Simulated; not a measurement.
# CH7BSi: vertical energies of changing the electron count, by script

What does it cost to change the electron count of CH7BSi? The task is vertical energies of changing the electron count, for CH7BSi.

Program: the Python package of the program. Level of theory: MP2/pcseg-2. These are calculated values, not measurements.

## (1) Starting point

Bond lengths: B1–Si2 1.897 Å, Si2–C3 1.851 Å, B1–H4 1.122 Å, B1–H5 1.242 Å, Si2–H6 1.481 Å, Si2–H7 1.494 Å, C3–H8 1.114 Å, C3–H9 1.175 Å, C3–H10 1.102 Å. Angles (14 of 15 angles, heavy atoms first): B1–Si2–C3 107.5°, B1–Si2–H6 110.9°, B1–Si2–H7 110.0°, C3–Si2–H6 110.1°, C3–Si2–H7 109.6°, Si2–B1–H4 122.0°, Si2–B1–H5 119.7°, Si2–C3–H8 109.8°, Si2–C3–H9 108.4°, Si2–C3–H10 111.6°, H6–Si2–H7 108.7°, H4–B1–H5 118.2°, H8–C3–H9 107.1°, H8–C3–H10 113.7°.

No structure file is read: the coordinates are typed or built in the script.

## (2) Script

ip.py

```python
"""Vertical ionisation energy of CH7BSi."""

import dft as az

BASIS = "pcseg-2"
LEVEL = "mp2"


def energy_of(molecule, charge=0, unpaired=0):
    calc = (
        molecule.calculation()
        .basis(gaussian=BASIS)
        .correlation(LEVEL)
    )
    if charge:
        calc = calc.charge(charge)
    if unpaired:
        calc = calc.spin("collinear", total=unpaired)
    return calc.run().report["free_energy_ev"]

GEOMETRY = """
B    -1.18000    0.41970   -1.16500
Si    0.26050    0.67740    0.04220
C     0.63460   -0.96030    0.82020
H    -1.65380   -0.58580   -1.32020
H    -1.63500    1.38740   -1.79680
H    -0.09390    1.66720    1.08600
H     1.46320    1.16860   -0.69540
H     0.97650   -1.67840    0.04040
H     1.52510   -0.81870    1.57310
H    -0.21410   -1.32830    1.41840
"""


def main() -> None:
    system = az.Crystal.molecule()
    for line in GEOMETRY.strip().splitlines():
        symbol, *xyz = line.split()
        system = system.atom(symbol, [float(v) for v in xyz])

    # delta-SCF style differences, no relaxation
    parent = energy_of(system, 0, 0)
    cation = energy_of(system, 1, 1)
    print(f"E(N)   = {parent:.5f} eV")
    print(f"E(N-1) = {cation:.5f} eV  (1 unpaired)")
    print(f"vertical ionisation energy {cation - parent:.3f} eV")


if __name__ == "__main__":
    main()
```

## (3) The run

On the command line:

```console
$ python ip.py
```

Standard output:

```text
E(N)   = -9685.73162 eV
E(N-1) = -9675.26507 eV  (1 unpaired)
vertical ionisation energy 10.467 eV
```

Run time: 27 s. Hardware: 1 thread of Arm Neoverse V1, shared host; peak memory 0.43 GiB.

## (4) Run by run

The 2 runs, in the order started:

```tsv
run	system	unpaired or total moment	energy (eV)	<S²>	iterations in all	CPU time (s)
1	CH7BSi	not set	-9685.7316	0.00	14	4.4
2	CH7BSi, charge +1	1	-9675.2651	0.77	59	22
```

Totals carry meaning only in balanced differences at one level of theory.

## (5) Results

```
                  quantity      value
vertical ionisation energy  10.467 eV
             runs compared          2
```

What this shows: The ionisation energy is a difference of two total energies at the neutral geometry. At this unrelaxed geometry removing an electron costs 10.47 eV. The geometry is a force-field or estimated start, not a minimum of this method, and the basis set is short of its limit. All parts are taken at fixed geometry, without zero-point energy. At an unrelaxed start these energies can be a whole eV from those at the minimum, and a small affinity can change sign.
